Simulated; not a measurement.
**What a trial cell of SeI2 relaxes into**

All numbers below come from an electronic-structure code, DFT PBE, scalar-relativistic, plane waves, PAW. Cutoff 420 eV, Γ-centred k mesh, Gaussian smearing, no spin polarisation in the final step.

The start puts SeI2 on the AlB2 structure type (P6/mmm, No. 191), with Se in place of Al, I in place of B, at a guessed volume.

```
Se I
1.0
     5.18606    0.00000    0.00000
    -2.59303    4.49126    0.00000
     0.00000    0.00000    5.59957
Se I
1 2
Direct
  0.00000 0.00000 0.00000
  0.33333 0.66667 0.50000
  0.66667 0.33333 0.50000
```

Steps on the 12×12×8 mesh (3 atoms). 10 of 11 steps are shown, and the free energy counts from the last. Trial steps that were taken back and renewals of the plane-wave basis can be among the rows.

| step | ΔF (meV/atom) | V (Å³/atom) | P (GPa) |
| --- | --- | --- | --- |
| 1 | 280.5 | 43.47 | 0.62 |
| 2 | 204.6 | 43.73 | -0.85 |
| 3 | 153.4 | 41.92 | -1.22 |
| 4 | 104.1 | 39.61 | -1.26 |
| 5 | 59.5 | 37.18 | -1.05 |
| 6 | 23.9 | 34.82 | -0.60 |
| 7 | 3.8 | 32.63 | 0.14 |
| 8 | 0.6 | 31.77 | 0.43 |
| 10 | -0.3 | 32.07 | 0.02 |
| 11 | 0.0 | 32.07 | 0.01 |

A final relaxation ran on a 12×12×12 mesh. The relaxed crystal, P6/mmm (No. 191):

```
Se I
1.0
     5.43243    0.00000    0.00000
    -2.71622    4.70462    0.00000
     0.00000    0.00000    3.74609
Se I
1 2
Direct
  0.00000 0.00000 0.00000
  0.33333 0.66667 0.50000
  0.66667 0.33333 0.50000
```

```yaml
Volume_per_atom: 31.9 Å³
Density: 5.8 g/cm³
Energy_over_the_elements: 0.81 eV/atom
Gap_on_the_12×12×12_mesh: 0 eV (a metal)
```

Formation energies are uncorrected and refer to the elements' standard structures at the same level.

The final run used a 12×12×12 mesh on its 3-atom cell and 0.10 eV smearing. The k mesh leaves about 4 meV/atom of noise in metals. No dispersion correction is applied, so the spacing between layers, chains or molecules is poorly fixed, and with it the volume and density. Spin–orbit coupling is left out.

A structure relaxed within its symmetry needn't be a true minimum.

Cost: 3 runs of about 5.5 core-minutes in all, on Intel Xeon Platinum 8259CL (Skylake/Cascade Lake) (shared hosts).